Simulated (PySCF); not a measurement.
# Structure from NMR data

The spectra below were simulated for a compound C3H5NO.

1H NMR (400 MHz, computed): δ 4.08 (s, 2H), 3.47 (s, 3H).

13C{1H} NMR (computed): δ 124.4 (C), 61.3 (CH3), 60.9 (CH2).

[PySCF 2.14.0 with density-fitted response routines: shielding tensors at PBE0/pcSseg-2 (GIAO); geometry from PBE0-D3(BJ)/def2-TZVP; relativity neglected; one averaged value for each set of equivalent atoms; isolated molecule; single conformer]

Scale: 1H (31.52 ppm), 13C (186.03 ppm) vs TMS (reference shieldings calculated alike).

**Question.** Which candidate is it?
A. C[C@H](O)C#N
B. COCC#N
C. CCN=C=O
D. C1=NCCO1

**Answer.** B. 

1. The formula gives 2 degrees of unsaturation (no ring in the answer).
2. 3 carbon signals for 3 carbons: no two carbons are equivalent.
3. Carbon types of the structure: 1 × C, 1 × CH2, 1 × CH3, which accounts for all hydrogens.
4. δC 124.4: nitrile carbon; this is the usual window of a C≡N carbon, which has no attached hydrogen.
5. δC 61.3: methyl carbon bonded to O; pulled downfield by the heteroatom.
6. δC 60.9: sp3 CH2 bonded to O, α to a nitrile; pulled downfield by the heteroatom.
7. δH 4.08: hydrogen on an sp3 CH2 bonded to O, α to a nitrile; its carbon carries O, an electronegative neighbour.
8. δH 3.47: hydrogen on a methyl carbon bonded to O; its carbon carries O, which withdraws density.

The others: C[C@H](O)C#N has carbons computed at 129.4, 62.2, 26.3, with a different DEPT pattern; CCN=C=O has carbons computed at 131.4, 41.7, 20.3; C1=NCCO1 would give 3 signals for carbon-bound and other non-exchanging H, not 2.

Shifts are as computed. Against solution values, carbons near 30 ppm lie about +3 ppm off and those near 130 ppm about +9 ppm. Of 1211 compounds with measured shifts, 218 miss one by over three times the rms of a fit or turn the order of signals round; such compounds aren't used in these exercises. Multiplicities follow the n + 1 count of equivalent neighbours, as no J values were calculated; m marks all less simple cases, F and P coupling included.

Cost: 4 timed runs behind this (PBE0/pcSseg-2 NMR shielding; inputs of 10 atoms) took 17 to 45 s of wall time each, on one thread of various Arm Neoverse and Intel Xeon processors. The hosts were shared with other jobs, which can slow a run.
